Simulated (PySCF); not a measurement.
**MP2/STO-6G run of BH3F− (SMILES [BH3-]F)**

Aim: the energy change on altering one bond length of BH3F− at MP2/STO-6G, from 2 runs. The job is set up through a Python script.

The calculation is run with PySCF 2.14.0.

11 further runs of the same task are left out: 3 that didn't finish, 8 set aside as unsound or not needed.

## Step 1: Starting point

The species is BH3F− (5 atoms), meant as a singlet with charge -1. SMILES: `[BH3-]F`. Geometry: relaxed at GFN2-xTB.

Bond lengths: B1–F2 1.447 Å, B1–H3 1.227 Å, B1–H4 1.228 Å, B1–H5 1.228 Å. Angles: F2–B1–H3 108.4°, F2–B1–H4 108.4°, F2–B1–H5 108.4°, H3–B1–H4 110.7°, H3–B1–H5 110.5°, H4–B1–H5 110.5°.

## Step 2: The energy at MP2/STO-6G

File job.py:

```python
# [BH3-]F
from pyscf import gto, scf, mp

mol = gto.M(
    atom='''
B   -0.035750   0.029280  -0.033890
F    0.855550  -0.717910   0.826970
H   -1.067340   0.264210   0.588100
H   -0.274560  -0.651290  -1.027540
H    0.522090   1.075700  -0.353640
''',
    verbose=4,
    charge=-1,
    max_memory=1860,
    spin=0,
    basis='sto-6g',
)

mf = scf.RHF(mol)
mf.conv_tol = 1e-10
mf.kernel()
if not mf.converged:
    mf = mf.newton().run(mf.mo_coeff, mf.mo_occ)

pt = mp.MP2(mf, frozen=2).run()
e_final = pt.e_tot
print('Final energy', e_final)
```

Run with:

```bash
$ OMP_NUM_THREADS=1 python job.py
```

Standard output:

```text
PySCF version 2.14.0

[INPUT] num. atoms = 5
[INPUT] num. electrons = 18
[INPUT] charge = -1
[INPUT] spin (= nelec alpha-beta = 2S) = 0
[INPUT] symmetry False subgroup None
[INPUT] Mole.unit = angstrom
[INPUT] Symbol           X                Y                Z      unit          X                Y                Z       unit  Magmom
[INPUT]  1 B     -0.035750000000   0.029280000000  -0.033890000000 AA   -0.067557708953   0.055331180927  -0.064042818362 Bohr   0.0
[INPUT]  2 F      0.855550000000  -0.717910000000   0.826970000000 AA    1.616755185872  -1.356653282087   1.562746813232 Bohr   0.0
[INPUT]  3 H     -1.067340000000   0.264210000000   0.588100000000 AA   -2.016980281793   0.499284539371   1.111347933857 Bohr   0.0
[INPUT]  4 H     -0.274560000000  -0.651290000000  -1.027540000000 AA   -0.518843204761  -1.230759727668  -1.941769182036 Bohr   0.0
[INPUT]  5 H      0.522090000000   1.075700000000  -0.353640000000 AA    0.986607112374   2.032778392195  -0.668282746691 Bohr   0.0

nuclear repulsion = 30.2846235625403
number of shells = 9
number of NR pGTOs = 78
number of NR cGTOs = 13
basis = sto-6g
ecp = {}

******** <class 'pyscf.scf.hf.RHF'> ********
method = RHF
initial guess = minao
damping factor = 0
level_shift factor = 0
DIIS = <class 'pyscf.scf.diis.CDIIS'>
diis_start_cycle = 1
diis_space = 8
diis_damp = 0
SCF conv_tol = 1e-10
SCF conv_tol_grad = None
SCF max_cycles = 50
direct_scf = True
direct_scf_tol = 1e-13
Set gradient conv threshold to 1e-05
Initial guess from minao.
init E= -125.032509237119
  HOMO = -0.304015815783982  LUMO = 0.433020021839143  gap/eV = 20.05577
cycle= 1 E= -125.186527473053  delta_E= -0.154  |g|= 0.318  |ddm|= 2.13
  HOMO = 0.039707470044563  LUMO = 0.972256771167557  gap/eV = 25.37596
cycle= 2 E= -125.234011004086  delta_E= -0.0475  |g|= 0.0585  |ddm|= 0.536
  HOMO = -0.0371704633011077  LUMO = 0.968978912640895  gap/eV = 27.37872
cycle= 3 E= -125.235712239816  delta_E= -0.0017  |g|= 0.0141  |ddm|= 0.101
  HOMO = -0.0387095286755638  LUMO = 0.965402529653483  gap/eV = 27.32328
cycle= 4 E= -125.235837361375  delta_E= -0.000125  |g|= 0.00233  |ddm|= 0.0326
  HOMO = -0.0385129602893381  LUMO = 0.966724346430501  gap/eV = 27.35390
cycle= 5 E= -125.235840665017  delta_E= -3.3e-06  |g|= 0.000374  |ddm|= 0.00569
  HOMO = -0.0386800866939279  LUMO = 0.966598151031959  gap/eV = 27.35501
cycle= 6 E= -125.235840743109  delta_E= -7.81e-08  |g|= 1e-05  |ddm|= 0.000863
  HOMO = -0.0386824732199369  LUMO = 0.966590392968708  gap/eV = 27.35487
cycle= 7 E= -125.235840743147  delta_E= -3.85e-11  |g|= 1e-06  |ddm|= 1.8e-05
  HOMO = -0.038682621442171  LUMO = 0.966590657930769  gap/eV = 27.35488
Extra cycle  E= -125.235840743148  delta_E= -3.41e-13  |g|= 2.1e-07  |ddm|= 1.29e-06
converged SCF energy = -125.235840743148

******** <class 'pyscf.mp.mp2.RMP2'> ********
nocc = 7, nmo = 11
frozen orbitals 2
E(RMP2) = -125.290257808228  E_corr = -0.0544170650799279
E(SCS-RMP2) = -125.297886184911  E_corr = -0.062045441763395
E_corr(same-spin) = -0.00375581115290591
E_corr(oppo-spin) = -0.050661253927022
Final energy -125.29025780822751
```

Wall time 0.89 s (1 thread of Arm Neoverse V1, shared host); peak memory 0.12 GiB.

## Step 3: The distorted shape at the same level

File job.py:

```python
from pyscf import gto, mp

molecule = gto.Mole()
molecule.atom = '''
B     -0.147312    -0.179993     0.030057
F      0.743988    -0.927183     0.890917
H     -1.178902     0.054937     0.652047
H     -0.386122    -0.860563    -0.963593
H      0.522090     1.075700    -0.353640
'''
molecule.basis = 'sto-6g'
molecule.spin = 0
molecule.max_memory = 1860
molecule.verbose = 3
molecule.charge = -1
molecule.build()

hf = molecule.RHF()
hf.conv_tol = 1e-10
hf.kernel()
if not hf.converged:
    hf = hf.newton().run(hf.mo_coeff, hf.mo_occ)

pt = mp.MP2(hf, frozen=2).run()
e_tot = pt.e_tot
print('E(%s) = %.9f' % ('MP2', e_tot))
```

Run with:

```bash
$ OMP_NUM_THREADS=1 python job.py
```

Standard output:

```text
converged SCF energy = -125.205524853535
E(RMP2) = -125.265418809875  E_corr = -0.0598939563406505
E(SCS-RMP2) = -125.273524183804  E_corr = -0.0679993302694986
E(MP2) = -125.265418810
```

Run time: 0.89 s. Hardware: 1 thread of Arm Neoverse V1, shared host; peak memory 0.12 GiB.

## Step 4: Summary of results

At MP2/STO-6G, 2 core orbitals frozen:

| quantity | value |
| --- | --- |
| first shape: total energy | -125.29026 Eh |
| first shape: HOMO energy (Hartree–Fock orbitals) | -1.05 eV |
| first shape: LUMO energy (Hartree–Fock orbitals) | 26.30 eV |
| first shape: HOMO–LUMO gap (to an unbound level, set by the basis) | 27.35 eV |
| first shape: correlation energy (2 core orbitals frozen) | -54.4 mEh |
| distorted shape: total energy | -125.26542 Eh |
| distorted shape: HOMO energy (Hartree–Fock orbitals) | -0.69 eV |
| distorted shape: LUMO energy (Hartree–Fock orbitals) | 23.40 eV |
| distorted shape: HOMO–LUMO gap (to an unbound level, set by the basis) | 24.08 eV |
| distorted shape: correlation energy (2 core orbitals frozen) | -59.9 mEh |
| energy change with the B1–H5 bond stretched from 1.228 to 1.474 Å | 0.676 eV |

What this shows: With the B1–H5 bond stretched from 1.228 to 1.474 Å the energy rises by 0.68 eV (15.6 kcal/mol). The first shape isn't relaxed at this level, so the change isn't measured from a minimum. The minimal basis adds a large error of its own. Mulliken charges (first shape) of the mean-field density run from -0.37 on F2 to +0.07 on B1.
